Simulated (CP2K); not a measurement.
# SiF2 (SMILES F[Si]F) at PBE0/TZV2P-MOLOPT-PBE0-GTH (core potential)

Aim: the vertical ionisation energy of SiF2 at PBE0/TZV2P-MOLOPT-PBE0-GTH (core potential), from 2 runs. 

The calculation is run with CP2K 2026.2.

3 further runs of the same task are left out: 3 set aside as unsound or not needed.

## (1) The molecule

The species is SiF2 (3 atoms), meant as a singlet with charge 0. SMILES: `F[Si]F`. The shape is that of a PBE0-D4/def2-TZVP optimisation.

Bond lengths: F1–Si2 1.602 Å, Si2–F3 1.602 Å. Angles: F1–Si2–F3 100.6°.

## (2) A single-point energy at PBE0/TZV2P-MOLOPT-PBE0-GTH (core potential)

Input file run.inp:

```
&GLOBAL
    PROJECT_NAME run
    RUN_TYPE ENERGY
    PRINT_LEVEL MEDIUM
&END
&FORCE_EVAL
    METHOD QS
    &DFT
        BASIS_SET_FILE_NAME BASIS_MOLOPT_UZH
        BASIS_SET_FILE_NAME BASIS_ADMM_UZH
        POTENTIAL_FILE_NAME POTENTIAL_UZH
        CHARGE 0
        MULTIPLICITY 1
        &QS
            METHOD GPW
            EPS_DEFAULT 1.0E-10
        &END
        &MGRID
            CUTOFF 400
            REL_CUTOFF 50
            NGRIDS 4
        &END
        &POISSON
            PERIODIC NONE
            POISSON_SOLVER MULTIPOLE
        &END
        &SCF
            SCF_GUESS ATOMIC
            EPS_SCF 1.0E-06
            MAX_SCF 150
            ADDED_MOS 10
            &DIAGONALIZATION
                ALGORITHM STANDARD
            &END
            &MIXING
                METHOD DIRECT_P_MIXING
                ALPHA 0.4
            &END
        &END
        &XC
            &XC_FUNCTIONAL
                &PBE
                    SCALE_X 0.75
                    SCALE_C 1.0
                &END
            &END
            &HF
                FRACTION 0.25
                &SCREENING
                    EPS_SCHWARZ 1.0E-09
                    SCREEN_ON_INITIAL_P F
                &END
                &INTERACTION_POTENTIAL
                    POTENTIAL_TYPE COULOMB
                &END
                &MEMORY
                    MAX_MEMORY 1050
                &END
            &END
        &END
        &AUXILIARY_DENSITY_MATRIX_METHOD
            ADMM_TYPE ADMMS
            EXCH_CORRECTION_FUNC PBEX
        &END
        &PRINT
            &MOMENTS
                PERIODIC F
                REFERENCE COM
                MAX_MOMENT 1
            &END
            &MO ON
                ENERGIES T
                OCCUPATION_NUMBERS T
                NDIGITS 6
                &EACH
                    QS_SCF 0
                &END
                ADD_LAST NUMERIC
            &END
            &HIRSHFELD OFF
            &END
        &END
    &END
    &SUBSYS
        &CELL
            ABC [angstrom] 8 9.4 7.6
            PERIODIC NONE
        &END
        &COORD
            UNIT bohr
            F      0.3142615     2.3561105     0.4335032
            Si    -1.1241981    -0.0876833    -0.6237986
            F      0.8099366    -2.2684272     0.1902954
        &END
        &TOPOLOGY
            &CENTER_COORDINATES
            &END
        &END
        &KIND F
            BASIS_SET ORB TZV2P-MOLOPT-PBE0-GTH-q7
            BASIS_SET AUX_FIT admm-tzp-q7
            POTENTIAL GTH-PBE0-q7
        &END
        &KIND Si
            BASIS_SET ORB TZV2P-MOLOPT-PBE0-GTH-q4
            BASIS_SET AUX_FIT admm-tzp-q4
            POTENTIAL GTH-PBE0-q4
        &END
    &END
&END
```

Started as:

```sh
$ OMP_NUM_THREADS=1 cp2k.psmp run.inp > run.out
```

Output:

```text
CP2K| version string:                                       CP2K version 2026.2
[...]
 GLOBAL| Method name                                                        CP2K
[...]
 GLOBAL| Run type                                                         ENERGY
[...]
 DFT| Spin restricted Kohn-Sham (RKS) calculation                            RKS
 DFT| Multiplicity                                                             1
[...]
 DFT| Charge                                                                   0
[...]
 FUNCTIONAL| PBE:
 QS| Method:                                                                 GPW
[...]
 QS| Density cutoff [a.u.]:                                                200.0
[...]
 QS| Relative density cutoff [a.u.]:                                        25.0
[...]
                             - Atoms:                                          3
[...]
                             - Spherical basis functions:                     87
[...]
 Number of electrons:                                                         18
[...]
     1 P_Mix/Diag. 0.40E+00    1.3     1.05291470       -50.0672153813 -5.01E+01
[...]
    14 DIIS/Diag.  0.11E-05    1.1     0.00000089       -52.4011082343 -4.08E-10
  *** SCF run converged in    14 steps ***
[...]
  Overlap energy of the core charge distribution:               0.00000001571648
  Self energy of the core charge distribution:               -141.30974020764845
  Core Hamiltonian energy:                                     38.54372991338093
  Hartree energy:                                              60.82086071621145
  Exchange-correlation energy:                                 -8.02236223931580
  Hartree-Fock Exchange energy:                                -2.43359643268946
  Total energy:                                               -52.40110823434483
[...]
                     Mulliken Population Analysis
 #  Atom  Element  Kind  Atomic population                           Net charge
       1     F        1          7.356428                             -0.356428
       2     Si       2          3.287349                              0.712651
       3     F        1          7.356223                             -0.356223
 # Total charge                             18.000000                 -0.000000
[...]
  Dipole moment [Debye]
    X= -0.9527984E+00 Y= -0.7935126E-01 Z= -0.5253052E+00  Total=      1.0909019
 ENERGY| Total FORCE_EVAL ( QS ) energy [hartree]            -52.401108234344832
[...]
```

It took 17 s on 1 thread of Intel Xeon 6975P-C (Granite Rapids), shared host; peak memory 0.67 GiB.

## (3) The doublet cation, same level

Input file qs.inp:

```
&GLOBAL
    PROJECT_NAME qs
    RUN_TYPE ENERGY
    PRINT_LEVEL MEDIUM
&END GLOBAL

&FORCE_EVAL
    METHOD Quickstep
    &DFT
        BASIS_SET_FILE_NAME BASIS_MOLOPT_UZH
        BASIS_SET_FILE_NAME BASIS_ADMM_UZH
        POTENTIAL_FILE_NAME POTENTIAL_UZH
        CHARGE 1
        MULTIPLICITY 2
        UKS T
        &QS
            METHOD GPW
            EPS_DEFAULT 1.0E-10
        &END QS
        &MGRID
            CUTOFF 400
            REL_CUTOFF 50
            NGRIDS 4
        &END MGRID
        &POISSON
            PERIODIC NONE
            POISSON_SOLVER MULTIPOLE
        &END POISSON
        &SCF
            SCF_GUESS ATOMIC
            EPS_SCF 1.0E-06
            MAX_SCF 40
            &OT
                MINIMIZER DIIS
                PRECONDITIONER FULL_ALL
            &END OT
            &OUTER_SCF
                EPS_SCF 1.0E-06
                MAX_SCF 10
            &END OUTER_SCF
        &END SCF
        &XC
            &XC_FUNCTIONAL
                &PBE
                    SCALE_X 0.75
                    SCALE_C 1.0
                &END PBE
            &END XC_FUNCTIONAL
            &HF
                FRACTION 0.25
                &SCREENING
                    EPS_SCHWARZ 1.0E-09
                &END SCREENING
                &MEMORY
                    MAX_MEMORY 1050
                &END MEMORY
            &END HF
        &END XC
        &AUXILIARY_DENSITY_MATRIX_METHOD
            ADMM_TYPE ADMMS
            EXCH_CORRECTION_FUNC PBEX
        &END AUXILIARY_DENSITY_MATRIX_METHOD
        &PRINT
            &MOMENTS
                PERIODIC F
                REFERENCE COM
                MAX_MOMENT 1
            &END MOMENTS
            &MO_CUBES
                NLUMO 3
                NHOMO -1
                WRITE_CUBE F
            &END MO_CUBES
            &HIRSHFELD OFF
            &END HIRSHFELD
        &END PRINT
    &END DFT
    &SUBSYS
        &CELL
            ABC 8 9.4 7.6
            PERIODIC NONE
        &END CELL
        &COORD
            F      0.166300     1.246800     0.229400
            Si    -0.594900    -0.046400    -0.330100
            F      0.428600    -1.200400     0.100700
        &END COORD
        &TOPOLOGY
            &CENTER_COORDINATES
            &END CENTER_COORDINATES
        &END TOPOLOGY
        &KIND F
            BASIS_SET ORB TZV2P-MOLOPT-PBE0-GTH-q7
            BASIS_SET AUX_FIT admm-tzp-q7
            POTENTIAL GTH-PBE0-q7
        &END KIND
        &KIND Si
            BASIS_SET ORB TZV2P-MOLOPT-PBE0-GTH-q4
            BASIS_SET AUX_FIT admm-tzp-q4
            POTENTIAL GTH-PBE0-q4
        &END KIND
    &END SUBSYS
&END FORCE_EVAL
```

Started as:

```sh
$ OMP_NUM_THREADS=1 cp2k.psmp -i qs.inp > qs.out 2>&1
```

Output:

```text
CP2K| version string:                                       CP2K version 2026.2
[...]
 GLOBAL| Method name                                                        CP2K
[...]
 GLOBAL| Run type                                                         ENERGY
[...]
 DFT| Spin unrestricted (spin-polarized) Kohn-Sham calculation               UKS
 DFT| Multiplicity                                                             2
[...]
 DFT| Charge                                                                   1
[...]
 FUNCTIONAL| PBE:
 QS| Method:                                                                 GPW
[...]
 QS| Density cutoff [a.u.]:                                                200.0
[...]
 QS| Relative density cutoff [a.u.]:                                        25.0
[...]
                             - Atoms:                                          3
[...]
                             - Spherical basis functions:                     87
[...]
 Number of electrons:                                                          9
[...]
     1 OT DIIS     0.15E+00    3.2     0.14661330       -49.1178805048 -4.91E+01
[...]
     7 OT DIIS     0.15E+00    2.7     0.00000074       -51.9995971588 -2.97E-09
  *** SCF run converged in     7 steps ***
[...]
  Overlap energy of the core charge distribution:               0.00000001571648
  Self energy of the core charge distribution:               -141.30974020764845
  Core Hamiltonian energy:                                     38.04640816105088
  Hartree energy:                                              61.41410342064122
  Exchange-correlation energy:                                 -7.78711399652973
  Hartree-Fock Exchange energy:                                -2.36325455205289
  Total energy:                                               -51.99959715882251
[...]
                     Mulliken Population Analysis
 #  Atom  Element  Kind  Atomic population (alpha,beta) Net charge  Spin moment
       1     F        1         3.639846     3.541475    -0.181322     0.098371
       2     Si       2         1.720166     0.916673     1.363161     0.803494
       3     F        1         3.639987     3.541852    -0.181839     0.098135
 # Total charge and spin        9.000000     8.000000     1.000000     1.000000
[...]
  Dipole moment [Debye]
    X= -0.3983092E+01 Y= -0.3132496E+00 Z= -0.2214083E+01  Total=      4.5678561
[...]
 HOMO - LUMO gap [eV] :    6.110392
 ENERGY| Total FORCE_EVAL ( QS ) energy [hartree]            -51.999597158822510
[...]
```

Run time: 2.2 min. Hardware: 1 thread of Intel Xeon 6975P-C (Granite Rapids), shared host; peak memory 0.86 GiB.

## (4) What came out

Level: PBE0/TZV2P-MOLOPT-PBE0-GTH (core potential).

| quantity | value |
| --- | --- |
| singlet SiF2: total energy | -52.40111 Eh |
| singlet SiF2: dipole moment | 1.09 D |
| singlet SiF2: HOMO energy | -8.35 eV |
| singlet SiF2: LUMO energy | -2.09 eV |
| singlet SiF2: HOMO–LUMO gap | 6.26 eV |
| doublet cation: total energy | -51.99960 Eh |
| doublet cation: HOMO energy (highest over α and β) | -17.99 eV |
| doublet cation: LUMO energy (lowest over α and β) | -13.20 eV |
| doublet cation: ⟨S²⟩ | 0.754 |
| vertical ionisation energy (to the doublet cation) | 10.926 eV |

The vertical ionisation energy comes to 10.93 eV (1054 kJ/mol). The negative HOMO energy of the first species, 8.35 eV, lies 2.57 eV below that difference.
